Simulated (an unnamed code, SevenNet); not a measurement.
# How the equilibrium lattice constant a of HgI₂ (P4₂/nmc, No. 137) moves with the method

No measured value is used here.

| level (code) | value (Å) |
|---|---|
| SevenNet-0 (SevenNet) | ? |
| LDA (unnamed code) | ? |
| PBE (unnamed code) | 4.513 |
| PBEsol (unnamed code) | 4.399 |
| PBE-D3(BJ) (unnamed code) | ? |
| PBE-D4 (unnamed code) | 4.405 |
| r²SCAN (unnamed code) | 4.450 |
| r²SCAN-D4 (unnamed code) | 4.430 |
| r²SCAN+rVV10 (unnamed code) | 4.399 |

### Question
What belongs in the gaps?

### Answer

- SevenNet-0 (SevenNet), value (Å): 4.543
- LDA (unnamed code), value (Å): 4.339
- PBE-D3(BJ) (unnamed code), value (Å): 4.412

Density-functional levels without +SOC have no spin–orbit coupling. SevenNet-0, LDA, PBE, PBEsol, PBE-D3(BJ), PBE-D4, r²SCAN, r²SCAN-D4, r²SCAN+rVV10: the relaxation could not lower the start's symmetry, so the cell can be a saddle point above a distorted one. The unnamed code's density-functional and Hartree–Fock values are scalar-relativistic unless marked +SOC, with PAW data made under PBE.

Machine-learned potentials (SevenNet-0) are trained on DFT data, which may include these solids.
